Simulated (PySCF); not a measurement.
**NMR data sheet: C₅H₅N**

```
Formula                               : C5H5N
SMILES                                : N#C[C@]12C[C@H]1C2
Point group of the computed structure : Cs
Degrees of unsaturation               : 4
Carbon signals                        : 4
Proton signals                        : 3
```

Structure with atom numbers: `[N:1]#[C:2][C@:3]12[CH2:4][C@H:5]1[CH2:6]2`. Each H is labelled by its parent atom. Ha(C6) is cis to C4 on the ring; Ha(C4) is cis to C6 on the ring; Hb(C6) is trans to C4 on the ring; Hb(C4) is trans to C6 on the ring.

All values are calculated (PySCF 2.14.0 with density-fitted response routines): coordinates at the PBE0-D3(BJ)/def2-SVP level, spin–spin couplings from B3LYP/pcJ-1 (spin–dipole term only in couplings to heteroatoms), CAM-B3LYP/pcSseg-2 with gauge-including orbitals. No solvent, fast rotation and ring inversion assumed for equivalent nuclei, one computed conformer, no relativistic terms.

Referencing at the same level of theory: 1H (31.34 ppm) and 13C (182.55 ppm) against TMS; 15N (261.83 ppm) vs NH3.

| carbon | δC, type | δH (multiplicity, J in Hz) | HMBC from (abs. J ≥ 3 Hz) | span of the C tensor (ppm) |
| --- | --- | --- | --- | --- |
| C2 | 129.7, C | – | H(C5) | 364 |
| C3 | -5.9, C | – | Hb(C4)/Hb(C6) | 65 |
| C4/C6 | 38.1, CH2 | Ha(C4) 0.99 (d, 1.6); Hb(C4) 1.88 (d, 3.5) | H(C5), Hb(C4)/Hb(C6), Ha(C4)/Ha(C6) | 38 |
| C5 | 14.4, CH | 2.26 (tt, 3.5, 1.6) | – | 47 |

Other nuclei:
| atoms | nucleus | environment | δ (ppm) | σ (ppm) |
| --- | --- | --- | --- | --- |
| N1 | 15N | nitrile nitrogen | 302.2 | -40.4 |

Selected couplings (Hz, signed; the shortest-range and largest first, 30 at most; isotopes 13C, 1H, 15N): 1J(C5,H(C5)) 218.3, 1J(C4,Ha(C4)) 182.6, 1J(C4,Hb(C4)) 164.7, 1J(C2,C3) 115.1, 1J(C3,C4) 25.7, 1J(C4,C5) 24.9, 1J(N1,C2) -19.8, 1J(C3,C5) -14.8, 2J(N1,C3) 4.0, 2J(C2,C5) -3.4, 2J(C2,C4) 1.7, 3J(Hb(C4),H(C5)) 3.5, 3J(Ha(C4),H(C5)) 1.6.

Carbon types of the structure: 2 × C, 1 × CH, 2 × CH2, which accounts for all hydrogens. δC 129.7: nitrile carbon; C≡N carbons fall here, among the sp2 signals but without a proton. δC 38.1, 14.4, -5.9: three-membered-ring carbon. δH 2.26, 1.88, 0.99: hydrogen on a three-membered-ring carbon. The protons at 1.88 and 2.26 share a coupling of 3.5 Hz (vicinal).

Multiplet labels drop couplings under 1 Hz and merge nearly equal ones. Unscaled 3J(H,H) at this level run about 10 % above measured values. Shifts are as computed, not scaled to solution data. Of 1211 compounds with measured shifts, 218 miss one by over three times the rms of a fit or turn the order of signals round; such compounds aren't used in these exercises. Experimental scales use liquid or dissolved standards, which lie at an offset from isolated NH3 (liquid NH3: subtract about 20 ppm). Unscaled 15N shifts of sp2 nitrogen come out 20 to 40 ppm too high even then.

Wall-clock times with 11 atoms in the input: B3LYP/pcJ-1 indirect spin-spin coupling, 22 s; CAM-B3LYP/pcSseg-2 NMR shielding, 51 s. They ran on one thread (processor not recorded). The times give a sense of scale, and aren't a controlled comparison.
